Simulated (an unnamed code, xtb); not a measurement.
C4HO+: where a starting geometry ends

The starting geometry of this gas-phase singlet has its atoms placed at random.

```xyz
6

C     0.9750    0.6932    0.5212
C    -0.6889    0.4785    0.0390
C     0.4523    1.7073   -0.4487
C    -0.4722   -0.1265    1.6815
O    -0.6278   -0.7884   -0.2842
H    -0.2571    1.4691    0.3430
```

**Question.** One run relaxed it with r2SCAN-D4/def2-SVP. What is a likely outcome?

**Answer.** It ends as `O=C=C1[C+]=C1`. Distances that change by over a tenth: C1–C2 (1.75 → 2.73 Å), C2–C3 (1.75 → 2.63 Å), C2–O5 (1.31 → 1.13 Å). Contacts that open: C2–H6 (1.12 → 3.43 Å). Contacts that close: C1–C4 (2.03 → 1.45 Å), C2–C4 (1.76 → 1.38 Å), C3–C4 (2.96 → 1.35 Å).

The energy falls by 13.48 eV over 25 steps:

```csv
step,E − E(last) (eV)
1,13.475
4,8.333
6,5.572
9,2.472
12,2.027
14,1.723
17,0.672
20,0.059
22,0.001
25,0.000
```

Final geometry (Å):

```xyz
6

C     1.0322    0.8099    1.3958
C    -0.7167   -0.6475   -0.1053
C     0.3105    1.6879    0.5408
C     0.0130    0.3750    0.4549
O    -1.3278   -1.4742   -0.5789
H     0.0701    2.6821    0.1444
```

From the same start GFN2-xTB ends elsewhere, differing in C2–C3 (1.36 against 2.63 Å here), C2–C4 (3.39 against 1.38 Å here), C3–C4 (2.46 against 1.35 Å here).

From so rough a start the end depends on the optimiser's path, so another program may land elsewhere. The end wasn't checked by frequencies. Run with the unnamed code, 36 s on 2 threads of Arm Neoverse V1 (shared host).
